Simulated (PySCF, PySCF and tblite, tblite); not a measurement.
# 1,3-difluoropropane (C₃H₆F₂): conformers and averaged spectra, part 2 of 4

PySCF and tblite. Atoms count from 0. The steps go on from the part before.

### 12 Shieldings, conformer 3: PBE0/pcSseg-2

Job settings and geometry (Å):

```
{"job": {"xc": "PBE0", "basis": "pcSseg-2", "kind": "nmr", "pop": false}, "charge": 0, "multiplicity": 1}
F     -2.337803     0.019245    -0.653943
C     -1.261568     0.142173     0.185617
C      0.019552    -0.139675    -0.565207
C      1.245137    -0.017741     0.311155
F      2.374871    -0.277191    -0.419127
H     -1.391503    -0.563747     1.025915
H     -1.258769     1.165379     0.602414
H     -0.023738    -1.155296    -0.990501
H      0.107013     0.561863    -1.410399
H      1.329604     0.999346     0.734691
H      1.202630    -0.731685     1.153419
```

Standard output:

```text
coarse grid: 9152 points
cycle   1  E = -317.3397469162  dE =  3.978e-01  |g| = 6.215e-01  |ddm| = 2.044e+00
cycle   2  E = -317.2799245235  dE =  5.982e-02  |g| = 9.092e-01  |ddm| = 1.033e+00
cycle   3  E = -317.4005661219  dE = -1.206e-01  |g| = 6.796e-02  |ddm| = 6.562e-01
cycle   4  E = -317.4012556228  dE = -6.895e-04  |g| = 2.950e-02  |ddm| = 4.816e-02
cycle   5  E = -317.4014549219  dE = -1.993e-04  |g| = 4.839e-03  |ddm| = 2.121e-02
cycle   6  E = -317.4014593678  dE = -4.446e-06  |g| = 6.981e-04  |ddm| = 3.676e-03
final grid: 89064 points
cycle   7  E = -317.4024886513  dE = -9.654e-05  |g| = 6.967e-03  |ddm| = 3.355e-02
cycle   8  E = -317.4024822100  dE =  6.441e-06  |g| = 9.352e-03  |ddm| = 8.546e-03
cycle   9  E = -317.4024990485  dE = -1.684e-05  |g| = 1.081e-03  |ddm| = 4.834e-03
cycle  10  E = -317.4024992193  dE = -1.708e-07  |g| = 3.477e-04  |ddm| = 1.101e-03
cycle  11  E = -317.4024992386  dE = -1.932e-08  |g| = 4.037e-05  |ddm| = 2.219e-04
cycle  12  E = -317.4024992389  dE = -2.728e-10  |g| = 1.538e-05  |ddm| = 3.175e-05
converged SCF energy = -317.4024992389

GIAO shielding tensors (ppm)
atom      isotropic    diamagn.    paramagn.     s11        s22        s33       span
  0 F      422.310     463.751     -41.441    390.803    417.942    458.184     67.381
  1 C      101.798     237.627    -135.829     63.273     80.364    161.758     98.485
  2 C      148.210     242.060     -93.850    121.558    155.381    167.691     46.134
  3 C      101.825     237.617    -135.792     63.338     80.432    161.705     98.367
  4 F      422.421     463.751     -41.329    390.713    418.150    458.400     67.687
  5 H       27.054      29.246      -2.193     22.955     28.122     30.085      7.130
  6 H       27.057      29.257      -2.200     22.960     28.123     30.089      7.129
  7 H       29.056      29.545      -0.489     26.076     28.394     32.699      6.624
  8 H       29.061      29.549      -0.488     26.079     28.404     32.699      6.619
  9 H       27.057      29.255      -2.198     22.955     28.127     30.091      7.136
 10 H       27.053      29.248      -2.195     22.958     28.114     30.088      7.130
```

Run time: 23 s. Hardware: 1 thread of Arm Neoverse V2, shared host; peak memory 1 GiB.

In short: HOMO -9.53 eV, LUMO 0.50 eV; dipole 1.78 D.

### 13 Single-point energy, conformer 3: PBE0/def2-TZVP

Changed since step 12:

```diff
@@ -1,2 +1,2 @@
-{"job": {"xc": "PBE0", "basis": "pcSseg-2", "kind": "nmr", "pop": false}, "charge": 0, "multiplicity": 1}
+{"job": {"xc": "PBE0", "basis": "def2-TZVP", "kind": "sp"}, "charge": 0, "multiplicity": 1}
 F     -2.337803     0.019245    -0.653943
```

Standard output:

```text
coarse grid: 9152 points
cycle   1  E = -317.3395738276  dE =  4.015e-01  |g| = 6.156e-01  |ddm| = 2.277e+00
cycle   2  E = -317.2806126199  dE =  5.896e-02  |g| = 9.047e-01  |ddm| = 1.343e+00
cycle   3  E = -317.3999590210  dE = -1.193e-01  |g| = 6.457e-02  |ddm| = 8.631e-01
cycle   4  E = -317.4005872069  dE = -6.282e-04  |g| = 3.070e-02  |ddm| = 5.364e-02
cycle   5  E = -317.4008029651  dE = -2.158e-04  |g| = 4.509e-03  |ddm| = 2.182e-02
cycle   6  E = -317.4008068555  dE = -3.890e-06  |g| = 7.527e-04  |ddm| = 3.776e-03
final grid: 89064 points
cycle   7  E = -317.4023854680  dE = -6.807e-05  |g| = 6.720e-03  |ddm| = 3.746e-02
cycle   8  E = -317.4023800304  dE =  5.438e-06  |g| = 8.731e-03  |ddm| = 8.911e-03
cycle   9  E = -317.4023951314  dE = -1.510e-05  |g| = 1.122e-03  |ddm| = 5.068e-03
cycle  10  E = -317.4023953122  dE = -1.808e-07  |g| = 2.845e-04  |ddm| = 1.341e-03
cycle  11  E = -317.4023953253  dE = -1.315e-08  |g| = 3.522e-05  |ddm| = 2.469e-04
cycle  12  E = -317.4023953256  dE = -2.182e-10  |g| = 1.521e-05  |ddm| = 3.109e-05
converged SCF energy = -317.4023953256
```

Wall time 5.7 s (1 thread of Arm Neoverse V2, shared host); peak memory 0.78 GiB.

In short: HOMO -9.49 eV, LUMO 1.09 eV; dipole 1.71 D.

### 14 Shieldings, conformer 4: PBE0/pcSseg-2

Job settings and geometry (Å):

```
{"job": {"xc": "PBE0", "basis": "pcSseg-2", "kind": "nmr", "pop": false}, "charge": 0, "multiplicity": 1}
F     -1.687269     1.123933     0.041056
C     -1.277279    -0.181270     0.088177
C      0.110446    -0.344830    -0.489825
C      1.215811     0.335513     0.285825
F      1.092916     1.697740     0.235073
H     -1.999492    -0.794473    -0.479251
H     -1.300472    -0.515716     1.142409
H      0.336338    -1.424066    -0.534476
H      0.117914     0.025344    -1.528490
H      1.197176     0.022301     1.345984
H      2.199337     0.058195    -0.132446
```

Standard output:

```text
coarse grid: 9152 points
cycle   1  E = -317.3368118215  dE =  4.016e-01  |g| = 6.294e-01  |ddm| = 2.035e+00
cycle   2  E = -317.2746628148  dE =  6.215e-02  |g| = 9.250e-01  |ddm| = 1.027e+00
cycle   3  E = -317.4005651296  dE = -1.259e-01  |g| = 6.597e-02  |ddm| = 6.480e-01
cycle   4  E = -317.4011771863  dE = -6.121e-04  |g| = 2.910e-02  |ddm| = 4.785e-02
cycle   5  E = -317.4013685535  dE = -1.914e-04  |g| = 5.366e-03  |ddm| = 2.297e-02
cycle   6  E = -317.4013741777  dE = -5.624e-06  |g| = 4.393e-04  |ddm| = 4.457e-03
final grid: 89064 points
cycle   7  E = -317.4013320795  dE = -9.642e-05  |g| = 7.041e-03  |ddm| = 3.633e-02
cycle   8  E = -317.4013265217  dE =  5.558e-06  |g| = 9.093e-03  |ddm| = 9.371e-03
cycle   9  E = -317.4013432189  dE = -1.670e-05  |g| = 1.039e-03  |ddm| = 5.129e-03
cycle  10  E = -317.4013433641  dE = -1.452e-07  |g| = 3.860e-04  |ddm| = 9.630e-04
cycle  11  E = -317.4013433876  dE = -2.344e-08  |g| = 4.628e-05  |ddm| = 2.838e-04
cycle  12  E = -317.4013433880  dE = -3.766e-10  |g| = 1.013e-05  |ddm| = 5.137e-05
converged SCF energy = -317.4013433880

GIAO shielding tensors (ppm)
atom      isotropic    diamagn.    paramagn.     s11        s22        s33       span
  0 F      413.684     466.537     -52.853    375.094    412.438    453.519     78.425
  1 C       96.651     235.916    -139.265     62.069     80.846    147.036     84.967
  2 C      147.761     243.647     -95.886    133.404    154.633    155.245     21.841
  3 C       96.797     235.888    -139.092     62.127     80.887    147.376     85.249
  4 F      413.177     466.491     -53.314    374.372    411.194    453.966     79.594
  5 H       26.652      27.912      -1.260     22.439     26.970     30.548      8.109
  6 H       26.804      28.889      -2.085     23.027     26.665     30.720      7.693
  7 H       30.101      30.177      -0.076     26.142     28.296     35.864      9.722
  8 H       28.871      29.669      -0.799     25.380     28.139     33.093      7.713
  9 H       26.811      28.905      -2.094     23.086     26.652     30.694      7.608
 10 H       26.660      27.935      -1.275     22.431     26.985     30.565      8.134
```

Wall time 23 s (1 thread of Arm Neoverse V2, shared host); peak memory 1 GiB.

This run: HOMO -9.10 eV, LUMO 0.49 eV; dipole 3.44 D.

### 15 Single-point energy, conformer 4: PBE0/def2-TZVP

Changed since step 14:

```diff
@@ -1,2 +1,2 @@
-{"job": {"xc": "PBE0", "basis": "pcSseg-2", "kind": "nmr", "pop": false}, "charge": 0, "multiplicity": 1}
+{"job": {"xc": "PBE0", "basis": "def2-TZVP", "kind": "sp"}, "charge": 0, "multiplicity": 1}
 F     -1.687269     1.123933     0.041056
```

Standard output:

```text
coarse grid: 9152 points
cycle   1  E = -317.3368658668  dE =  4.052e-01  |g| = 6.230e-01  |ddm| = 2.250e+00
cycle   2  E = -317.2756630264  dE =  6.120e-02  |g| = 9.201e-01  |ddm| = 1.265e+00
cycle   3  E = -317.4001236967  dE = -1.245e-01  |g| = 6.232e-02  |ddm| = 8.077e-01
cycle   4  E = -317.4006716264  dE = -5.479e-04  |g| = 3.045e-02  |ddm| = 5.397e-02
cycle   5  E = -317.4008810791  dE = -2.095e-04  |g| = 4.940e-03  |ddm| = 2.435e-02
cycle   6  E = -317.4008858932  dE = -4.814e-06  |g| = 4.335e-04  |ddm| = 5.021e-03
final grid: 89064 points
cycle   7  E = -317.4013916913  dE = -6.881e-05  |g| = 6.817e-03  |ddm| = 3.908e-02
cycle   8  E = -317.4013869582  dE =  4.733e-06  |g| = 8.552e-03  |ddm| = 9.992e-03
cycle   9  E = -317.4014020859  dE = -1.513e-05  |g| = 1.059e-03  |ddm| = 5.426e-03
cycle  10  E = -317.4014022346  dE = -1.488e-07  |g| = 3.246e-04  |ddm| = 1.109e-03
cycle  11  E = -317.4014022514  dE = -1.677e-08  |g| = 4.315e-05  |ddm| = 3.197e-04
cycle  12  E = -317.4014022518  dE = -3.688e-10  |g| = 9.818e-06  |ddm| = 6.075e-05
converged SCF energy = -317.4014022518
```

Run time: 5.8 s. Hardware: 1 thread of Arm Neoverse V2, shared host; peak memory 0.79 GiB.

In short: HOMO -9.06 eV, LUMO 1.13 eV; dipole 3.33 D.

### 16 Couplings, conformer 1: B3LYP/pcJ-1

Job settings and geometry (Å):

```
{"job": {"xc": "B3LYP", "basis": "pcJ-1", "kind": "j"}, "charge": 0, "multiplicity": 1}
F     -1.619675     1.174971     0.054262
C     -1.253579    -0.097561    -0.318395
C      0.040321    -0.488568     0.353280
C      1.190460     0.425288    -0.006270
F      2.328354     0.032812     0.652138
H     -1.153504    -0.115620    -1.419063
H     -2.064307    -0.790297    -0.037971
H     -0.094960    -0.479368     1.447138
H      0.291431    -1.523629     0.068041
H      1.385786     0.399547    -1.094017
H      0.955097     1.465097     0.274892
```

Standard output:

```text
coarse grid: 9152 points
cycle   1  E = -317.5076919623  dE =  3.447e-01  |g| = 6.473e-01  |ddm| = 2.398e+00
cycle   2  E = -317.4440960747  dE =  6.360e-02  |g| = 9.565e-01  |ddm| = 1.088e+00
cycle   3  E = -317.5716568777  dE = -1.276e-01  |g| = 7.136e-02  |ddm| = 6.661e-01
cycle   4  E = -317.5723714811  dE = -7.146e-04  |g| = 3.773e-02  |ddm| = 6.574e-02
cycle   5  E = -317.5726935333  dE = -3.221e-04  |g| = 4.736e-03  |ddm| = 2.875e-02
cycle   6  E = -317.5726976158  dE = -4.083e-06  |g| = 1.006e-03  |ddm| = 3.198e-03
final grid: 89064 points
cycle   7  E = -317.6179018802  dE = -1.251e-04  |g| = 7.317e-03  |ddm| = 1.390e-02
cycle   8  E = -317.6178907224  dE =  1.116e-05  |g| = 1.105e-02  |ddm| = 1.064e-02
cycle   9  E = -317.6179112951  dE = -2.057e-05  |g| = 6.498e-04  |ddm| = 6.477e-03
cycle  10  E = -317.6179113355  dE = -4.035e-08  |g| = 4.222e-04  |ddm| = 8.084e-04
cycle  11  E = -317.6179113711  dE = -3.556e-08  |g| = 3.093e-05  |ddm| = 3.092e-04
cycle  12  E = -317.6179113712  dE = -1.602e-10  |g| = 1.111e-05  |ddm| = 2.741e-05
converged SCF energy = -317.6179113712

Indirect spin-spin couplings (Hz)
  i      j    bonds     total        FC       PSO       DSO        SD
  0 F    1 C    1   -233.415  -282.374    26.652     0.678    21.629
  0 F    2 C    2     19.051    17.745    -0.235    -0.045     1.586
  0 F    3 C    3      4.079     5.095    -1.107     0.094    -0.002
  0 F    4 F    4     -2.046     0.244    -0.252    -0.895    -1.143
  0 F    5 H    2     55.916    49.974    10.520    -1.275    -3.303
  0 F    6 H    2     52.756    47.008    10.412    -1.364    -3.300
  0 F    7 H    3      9.781     8.230     2.089    -0.208    -0.330
  0 F    8 H    3     45.564    46.980     0.822    -2.059    -0.180
  0 F   10 H    4      0.193     0.474    -1.202     1.116    -0.195
  1 C    2 C    1     39.260    40.041    -1.026     0.245         -
  1 C    3 C    2      0.871     0.936    -0.110     0.046         -
  1 C    4 F    3     13.222    13.553    -0.687    -0.282     0.639
  1 C    5 H    1    150.971   150.258    -0.291     1.005         -
  1 C    6 H    1    156.573   155.915    -0.318     0.975         -
  1 C    7 H    2     -6.977    -6.834    -0.089    -0.053         -
  1 C    8 H    2      1.899     1.873     0.046    -0.020         -
  1 C    9 H    3      1.128     1.203    -0.161     0.086         -
  1 C   10 H    3      0.928     0.944    -0.040     0.024         -
  2 C    3 C    1     40.219    40.998    -1.031     0.252         -
  2 C    4 F    2     18.234    20.498    -2.919    -0.044     0.699
  2 C    5 H    2     -1.084    -0.987     0.014    -0.111         -
  2 C    6 H    2     -0.705    -0.568    -0.018    -0.120         -
  2 C    7 H    1    135.165   133.427     0.771     0.966         -
  2 C    8 H    1    130.336   128.485     0.916     0.935         -
  2 C    9 H    2     -0.579    -0.470    -0.017    -0.092         -
  2 C   10 H    2     -1.674    -1.590    -0.017    -0.067         -
  3 C    4 F    1   -235.793  -283.798    26.114     0.674    21.217
  3 C    5 H    3      4.363     4.285    -0.042     0.120         -
  3 C    6 H    3     11.796    11.783     0.406    -0.393         -
  3 C    7 H    2     -5.652    -5.544    -0.079    -0.028         -
  3 C    8 H    2     -6.961    -6.821    -0.088    -0.052         -
  3 C    9 H    1    150.475   149.763    -0.328     1.040         -
  3 C   10 H    1    156.355   155.691    -0.394     1.058         -
  4 F    5 H    4     -1.551    -1.778     1.205    -1.078     0.100
  4 F    6 H    4      3.971     3.796     1.330    -1.299     0.144
  4 F    7 H    3      8.293     7.357     1.480    -0.111    -0.434
  4 F    8 H    3      7.688     6.949     1.361    -0.221    -0.401
  4 F    9 H    2     54.140    47.864    10.825    -1.335    -3.214
  4 F   10 H    2     53.607    47.894    10.238    -1.308    -3.217
  5 H    6 H    2    -11.216   -11.234     2.085    -2.067         -
  5 H    7 H    3     14.916    15.048     2.673    -2.804         -
  5 H    8 H    3      1.615     1.652     0.285    -0.322         -
  5 H    9 H    4     -0.193    -0.277    -1.329     1.414         -
  5 H   10 H    4     -0.305    -0.217     0.410    -0.498         -
  6 H    7 H    3      5.346     5.421     0.191    -0.265         -
  6 H    8 H    3      2.134     2.187     0.165    -0.218         -
  6 H    9 H    4     -0.595    -0.509     1.422    -1.508         -
  6 H   10 H    4     -0.733    -0.624     1.631    -1.740         -
  7 H    8 H    2    -15.007   -15.200     2.026    -1.832         -
  7 H    9 H    3     13.685    13.813     2.670    -2.798         -
  7 H   10 H    3      5.391     5.441     0.190    -0.241         -
  8 H    9 H    3      5.658     5.716     0.234    -0.292         -
  8 H   10 H    3     14.324    14.452     2.669    -2.798         -
  9 H   10 H    2    -10.176   -10.236     1.906    -1.846         -
```

Wall time 20 s (1 thread of Arm Neoverse V2, shared host); peak memory 0.81 GiB.

This run: HOMO -9.03 eV, LUMO 1.05 eV; dipole 1.99 D.

### 17 Couplings, conformer 2: B3LYP/pcJ-1

Job settings and geometry (Å):

```
{"job": {"xc": "B3LYP", "basis": "pcJ-1", "kind": "j"}, "charge": 0, "multiplicity": 1}
F      1.559783    -0.705611    -1.007708
C      1.153965     0.424107    -0.335442
C      0.042746     0.078967     0.628572
C     -1.179580    -0.473359    -0.066759
F     -1.688978     0.464723    -0.934947
H      0.800851     1.159747    -1.076246
H      2.022648     0.846286     0.196727
H      0.403594    -0.664630     1.358560
H     -0.231600     0.984424     1.195264
H     -0.914086    -1.373095    -0.645990
H     -1.963918    -0.738889     0.662006
```

Standard output:

```text
coarse grid: 9152 points
cycle   1  E = -317.5103360551  dE =  3.420e-01  |g| = 6.449e-01  |ddm| = 2.400e+00
cycle   2  E = -317.4480712253  dE =  6.226e-02  |g| = 9.507e-01  |ddm| = 1.047e+00
cycle   3  E = -317.5739920000  dE = -1.259e-01  |g| = 6.905e-02  |ddm| = 6.381e-01
cycle   4  E = -317.5746354941  dE = -6.435e-04  |g| = 3.712e-02  |ddm| = 6.317e-02
cycle   5  E = -317.5749456728  dE = -3.102e-04  |g| = 4.869e-03  |ddm| = 2.827e-02
cycle   6  E = -317.5749501400  dE = -4.467e-06  |g| = 6.574e-04  |ddm| = 3.195e-03
final grid: 89064 points
cycle   7  E = -317.6197290368  dE = -1.253e-04  |g| = 7.457e-03  |ddm| = 1.438e-02
cycle   8  E = -317.6197174600  dE =  1.158e-05  |g| = 1.132e-02  |ddm| = 1.069e-02
cycle   9  E = -317.6197387307  dE = -2.127e-05  |g| = 6.051e-04  |ddm| = 6.389e-03
cycle  10  E = -317.6197387638  dE = -3.307e-08  |g| = 4.150e-04  |ddm| = 7.559e-04
cycle  11  E = -317.6197387985  dE = -3.475e-08  |g| = 2.655e-05  |ddm| = 3.096e-04
cycle  12  E = -317.6197387986  dE = -1.062e-10  |g| = 8.233e-06  |ddm| = 2.098e-05
converged SCF energy = -317.6197387986

Indirect spin-spin couplings (Hz)
  i      j    bonds     total        FC       PSO       DSO        SD
  0 F    1 C    1   -233.024  -281.451    26.169     0.704    21.555
  0 F    2 C    2     19.594    19.121    -0.792    -0.033     1.298
  0 F    3 C    3      3.364     4.125    -0.814     0.064    -0.011
  0 F    4 F    4     -0.526     0.279    -0.649    -0.443     0.286
  0 F    5 H    2     54.633    49.058    10.074    -1.168    -3.332
  0 F    6 H    2     53.633    47.758    10.459    -1.326    -3.257
  0 F    7 H    3     10.375     8.789     2.088    -0.199    -0.302
  0 F    8 H    3     42.133    43.482     0.866    -2.055    -0.160
  0 F    9 H    4      0.336     0.538    -1.200     1.151    -0.153
  0 F   10 H    4      1.651     1.822     1.298    -1.302    -0.167
  1 C    2 C    1     40.083    40.853    -1.022     0.252         -
  1 C    3 C    2     -2.849    -2.863    -0.023     0.036         -
  1 C    4 F    3      3.334     4.093    -0.811     0.064    -0.011
  1 C    5 H    1    156.114   155.455    -0.401     1.059         -
  1 C    6 H    1    155.160   154.479    -0.319     0.999         -
  1 C    7 H    2     -6.925    -6.788    -0.080    -0.056         -
  1 C    8 H    2      4.305     4.285     0.024    -0.003         -
  1 C    9 H    3      3.911     3.901    -0.016     0.027         -
  1 C   10 H    3      7.551     7.589     0.385    -0.423         -
  2 C    3 C    1     40.074    40.846    -1.024     0.252         -
  2 C    4 F    2     19.577    19.116    -0.799    -0.033     1.293
  2 C    5 H    2     -1.715    -1.616    -0.033    -0.066         -
  2 C    6 H    2     -0.328    -0.198    -0.015    -0.115         -
  2 C    7 H    1    130.482   128.638     0.910     0.934         -
  2 C    8 H    1    130.500   128.656     0.910     0.934         -
  2 C    9 H    2     -1.725    -1.626    -0.033    -0.066         -
  2 C   10 H    2     -0.316    -0.186    -0.015    -0.116         -
  3 C    4 F    1   -233.026  -281.468    26.174     0.703    21.564
  3 C    5 H    3      3.902     3.891    -0.015     0.026         -
  3 C    6 H    3      7.548     7.586     0.385    -0.423         -
  3 C    7 H    2      4.286     4.266     0.023    -0.003         -
  3 C    8 H    2     -6.937    -6.800    -0.081    -0.056         -
  3 C    9 H    1    156.137   155.479    -0.400     1.059         -
  3 C   10 H    1    155.268   154.588    -0.319     0.999         -
  4 F    5 H    4      0.337     0.538    -1.198     1.149    -0.152
  4 F    6 H    4      1.645     1.815     1.299    -1.302    -0.167
  4 F    7 H    3     42.189    43.541     0.864    -2.056    -0.160
  4 F    8 H    3     10.426     8.845     2.083    -0.197    -0.305
  4 F    9 H    2     54.602    49.034    10.066    -1.166    -3.332
  4 F   10 H    2     53.618    47.749    10.451    -1.325    -3.258
  5 H    6 H    2    -10.380   -10.422     2.064    -2.022         -
  5 H    7 H    3     14.411    14.543     2.669    -2.801         -
  5 H    8 H    3      1.578     1.608     0.215    -0.245         -
  5 H    9 H    4     -0.428    -0.292     0.411    -0.547         -
  5 H   10 H    4     -0.718    -0.596     1.665    -1.787         -
  6 H    7 H    3      5.437     5.514     0.264    -0.341         -
  6 H    8 H    3      1.744     1.788     0.135    -0.179         -
  6 H    9 H    4     -0.716    -0.595     1.665    -1.787         -
  6 H   10 H    4      0.697     0.767     1.695    -1.765         -
  7 H    8 H    2    -16.325   -16.501     2.115    -1.939         -
  7 H    9 H    3      1.575     1.605     0.216    -0.246         -
  7 H   10 H    3      1.752     1.796     0.134    -0.178         -
  8 H    9 H    3     14.414    14.546     2.668    -2.800         -
  8 H   10 H    3      5.425     5.502     0.265    -0.342         -
  9 H   10 H    2    -10.328   -10.369     2.064    -2.023         -
```

It took 27 s on 1 thread of Arm Neoverse V2, shared host; peak memory 0.81 GiB.

Key values: HOMO -9.05 eV, LUMO 1.18 eV; dipole 2.12 D.

(Part 2 of 4 ends here.)
